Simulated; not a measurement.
Input file:

```yaml
crystal:
  periodic: [false, false, false]
  atoms:
    - {symbol: Ta, position_ang: [0.000000, 0.000000, 0.000000]}
    - {symbol: O, position_ang: [0.000000, 0.000000, 1.683400]}
basis:
  gaussian: {orbitals: def2-SVP}
magnetization: {spin_polarized: false, initial_magnetization: 3}
correlation: {active_space: {window: {electrons: 3, orbitals: 5}, states: [{multiplicity: 4, weights: [1, 1]}]}}
accuracy: high
output: {forces: true}
```

```sh
$ dft run in.yaml --threads 1 --pin off --events-out ev --progress --plain --max-ram 2393MiB
```

Task: Roughly how long does this take on 1 thread of Intel Xeon 6975P-C, shared host, and how much host memory?

Result: 1.9 s wall and 0.15 GiB.

```
874 factors; integrals over basis functions are off by at most 3.6e-9 eV
mean field evaluation 1: about -3562.7308 eV, gradient 5.0e1 eV
mean field evaluation 2: about -3562.7978 eV, gradient 5.0e1 eV
mean field evaluation 4: about -3568.5088 eV, gradient 1.7e0 eV
mean field evaluation 8: about -3568.5444 eV, gradient 2.2e-1 eV
mean field evaluation 16: about -3568.5446 eV, gradient 2.8e-7 eV
mean field evaluation 32: about -3567.4577 eV, gradient 5.3e-8 eV
mean field evaluation 64: about -3565.3418 eV, gradient 1.1e0 eV
mean field evaluation 96: about -3568.5439 eV, gradient 1.3e-1 eV
mean field evaluation 128: about -3563.8563 eV, gradient 1.4e1 eV
mean field evaluation 160: about -3564.2521 eV, gradient 1.5e0 eV
mean field evaluation 192: about -3562.7308 eV, gradient 5.0e1 eV
mean field -3568.54459556 eV, -131.1415950404 hartree, gradient 1.5e-8 eV, S^2 3.750000; 10 other end points of the search recorded, 0 dependent functions left out
reference -3568.54459556 eV, -131.1415950404 hartree; 12, 9 occupied and 34, 37 virtual orbitals, 874 factors
state -3568.55061844 eV, -131.1418163772 hartree
state -3567.53501052 eV, -131.1044934744 hartree
the calculation of the forces begins
Total energy: -3568.04281448 eV, -131.1231549258 hartree
Atom 0 at     0.000000     0.000000     0.000000 Å, force     0.000000    -0.000000    -1.400236 eV/Å
Atom 1 at     0.000000     0.000000     1.683400 Å, force    -0.000000     0.000000     1.400236 eV/Å
Dipole moment:     0.000000     0.000000    -0.976994 e Å
```

The total printed last is the weighted mean of the 2 states, 0.508 eV above the lowest of them, and is no single state's energy.

Forces (eV/Å):
```
Ta   0.000  0.000 -1.400
O    0.000  0.000  1.400
```
